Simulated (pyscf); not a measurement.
# Four-centre exchange: H₃C–GaH₂ + hydrogen chloride (HCl) → H₃C–GaH₂ + hydrogen chloride (HCl)

Gas phase, singlet surface, charge 0. Bonds broken: Ga2–H6, Cl8–H9. Bonds formed: Ga2–H9, H6–Cl8. Single points on ωB97X-D3(BJ)/def2-SVP structures (PySCF, gas phase). Correlated levels are frozen-core, on RHF or UHF. ΔMP2 is the change of the MP2 total energy from the triple- to the quadruple-zeta basis.

Transition state (Å):

```xyz
9

C      0.2201     0.5837    -0.4604
Ga    -1.0618    -0.3348     0.6598
H      0.1522     1.6648    -0.2589
H      0.0590     0.4015    -1.5325
H      1.2333     0.2540    -0.1804
H      0.3623    -1.2710     2.7490
H     -2.2940    -1.2599     0.5300
Cl    -0.6159     0.0777     2.8123
H     -1.6343     1.3886     2.6524
```

One imaginary mode, 1034i cm⁻¹; descent along it reached the two sides named, in the forms told below.

```csv
bond,change,reactant side (Å),saddle,product side
Ga2–H6,breaks,1.568,2.7,2.9
Cl8–H9,breaks,1.287,1.668,3.4
Ga2–H9,forms,3.1,2.7,1.574
H6–Cl8,forms,3.3,1.667,1.287
```

Electronic energies relative to the separated reactants (eV):

```tsv
level	barrier	reaction energy	reverse barrier
ωB97X-D3(BJ)/def2-TZVP	3.42	0.00	3.42
PBE/def2-TZVP	2.76	0.00	2.76
r²SCAN/def2-TZVP	2.95	0.00	2.95
B3LYP-D3(BJ)/def2-TZVP	3.07	0.00	3.07
PBE0-D3(BJ)/def2-TZVP	3.07	0.00	3.07
M06-2X/def2-TZVP	3.26	0.00	3.26
ωB97M-D3(BJ)/def2-TZVP	3.43	0.00	3.43
HF/def2-TZVP	4.34	0.00	4.34
MP2/def2-QZVPP	3.33	0.00	3.33
CCSD/def2-TZVPP	3.49	0.00	3.49
CCSD(T)/def2-TZVPP	3.29	0.00	3.29
CCSD(T)/def2-TZVPP + ΔMP2(QZVPP)	3.23	0.00	3.23
```

With CCSD(T)/def2-TZVPP + ΔMP2(QZVPP) energies and thermal terms (ideal gas, 1 atm, RRHO with modes under 100 cm⁻¹ raised to 100, one conformer, R ln 2 for chiral ones without a mode under 150 cm⁻¹), in eV:

```
T (K)   ΔH‡   ΔG‡    ΔH    ΔG
-----  ----  ----  ----  ----
298    3.14  3.55  0.00  0.00
600    3.15  3.97  0.00  0.00
900    3.17  4.37  0.00  0.00
1200   3.20  4.77  0.00  0.00
```

On the reactant side the descent ends in a complex (not fully relaxed), 0.29 eV under the separated species and 3.71 eV under the saddle at ωB97X-D3(BJ)/def2-TZVP. On the product side the descent ends in a complex (not fully relaxed), 0.30 eV under the separated species and 3.71 eV under the saddle at ωB97X-D3(BJ)/def2-TZVP. At the saddle there is also a short Cl–Ga contact that neither side keeps. The same reactants have a lower exit, to H₃C–GaH–Cl + H₂ (barrier +0.11 eV at ωB97M-D3(BJ), against +3.43 eV here). This is the saddle that the search found; another between the same sides may lie lower. The CCSD(T) − MP2 part came from the unnamed code, without density fitting, on the same reference. The frozen core leaves the outer d or s,p core shells of the metals and heavy elements correlated in the MP2 and CC values, and def2-TZVPP describes them poorly, which can shift differences by a few kcal/mol. Elements up to Kr have no core potential and no relativistic terms here.
